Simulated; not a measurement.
Steps of a relaxation of C3H3F3, SMILES `F[C@H]1[C@@H](F)[C@H]1F` with RKS PBE0-D4/def2-TZVP.

```sh
$ dft run in.yaml --threads 4 --pin off --events-out ev --progress --plain --max-ram 10444MiB
```

```yaml
crystal:
  periodic: [false, false, false]
  atoms:
    - {symbol: F, position_ang: [-1.313177, -1.387001, -0.174769]}
    - {symbol: C, position_ang: [-0.553889, -0.342221, -0.594345]}
    - {symbol: C, position_ang: [0.836591, -0.222500, 0.003046]}
    - {symbol: F, position_ang: [1.191911, -1.167102, 0.911890]}
    - {symbol: C, position_ang: [-0.256431, 0.743834, 0.423477]}
    - {symbol: F, position_ang: [-0.771871, 0.573262, 1.668438]}
    - {symbol: H, position_ang: [-0.723394, -0.071524, -1.652970]}
    - {symbol: H, position_ang: [1.678902, 0.128751, -0.621227]}
    - {symbol: H, position_ang: [-0.214642, 1.802001, 0.105461]}
basis:
  gaussian: {orbitals: def2-TZVP}
hamiltonian: {xc: pbe0, dispersion: d4}
relax: {f_tol: 0.005, max_steps: 150}
```

Positions (Å) and forces (eV/Å) along the path, 5 of 5 steps:

```xyz
9
step=1 energy=-11301.8480 eV
F    -1.313   -1.387   -0.175    0.277    0.398   -0.176
C    -0.554   -0.342   -0.594    0.093    0.127   -0.064
C     0.837   -0.223    0.003   -0.051    0.118   -0.108
F     1.192   -1.167    0.912   -0.098    0.352   -0.357
C    -0.256    0.744    0.423    0.058    0.023   -0.145
F    -0.772    0.573    1.668    0.186    0.092   -0.470
H    -0.723   -0.072   -1.653    0.076   -0.206    0.662
H     1.679    0.129   -0.621   -0.501   -0.249    0.419
H    -0.215    1.802    0.105   -0.039   -0.655    0.239
9
step=2 energy=-11301.8834 eV
F    -1.307   -1.378   -0.177    0.101    0.141   -0.056
C    -0.550   -0.339   -0.593    0.073    0.060    0.049
C     0.833   -0.219    0.001   -0.109    0.036   -0.007
F     1.189   -1.160    0.903   -0.034    0.123   -0.124
C    -0.255    0.741    0.419    0.034   -0.081   -0.059
F    -0.769    0.574    1.658    0.065    0.029   -0.167
H    -0.719   -0.074   -1.637    0.021   -0.058    0.185
H     1.665    0.126   -0.613   -0.141   -0.068    0.115
H    -0.213    1.786    0.108   -0.009   -0.183    0.065
9
step=3 energy=-11301.8877 eV
F    -1.303   -1.372   -0.177   -0.003   -0.004    0.005
C    -0.548   -0.337   -0.591    0.011    0.009    0.003
C     0.829   -0.218    0.001   -0.018   -0.002    0.009
F     1.187   -1.157    0.899    0.005   -0.004    0.000
C    -0.253    0.739    0.417    0.003   -0.015   -0.001
F    -0.768    0.574    1.652   -0.004    0.000    0.004
H    -0.717   -0.075   -1.630   -0.003    0.000   -0.010
H     1.658    0.126   -0.609    0.006    0.006   -0.006
H    -0.212    1.778    0.108    0.002    0.009   -0.004
9
step=4 energy=-11301.8877 eV
F    -1.303   -1.372   -0.176    0.000   -0.001    0.003
C    -0.548   -0.337   -0.591    0.003    0.006   -0.006
C     0.829   -0.218    0.001   -0.004   -0.003    0.005
F     1.188   -1.157    0.899    0.003   -0.001   -0.001
C    -0.253    0.739    0.417    0.001   -0.002    0.001
F    -0.768    0.574    1.651   -0.002    0.001    0.000
H    -0.717   -0.075   -1.631   -0.002   -0.002   -0.001
H     1.657    0.126   -0.609   -0.001    0.002   -0.001
H    -0.211    1.778    0.108    0.001    0.000   -0.001
9
step=5 energy=-11301.8877 eV
F    -1.303   -1.372   -0.175    0.000    0.000    0.000
C    -0.548   -0.336   -0.592    0.000    0.000    0.000
C     0.829   -0.218    0.001    0.001    0.001   -0.001
F     1.188   -1.158    0.898    0.000    0.000    0.000
C    -0.253    0.739    0.417    0.000    0.000    0.000
F    -0.770    0.574    1.651    0.000    0.000    0.000
H    -0.717   -0.076   -1.631    0.000    0.000    0.000
H     1.657    0.127   -0.609    0.000    0.000    0.000
H    -0.210    1.778    0.109    0.000    0.000    0.000
```

It took 15 s on 4 threads of an Intel Xeon Platinum 8488C on a shared host, with 0.48 GiB of host memory at the peak.
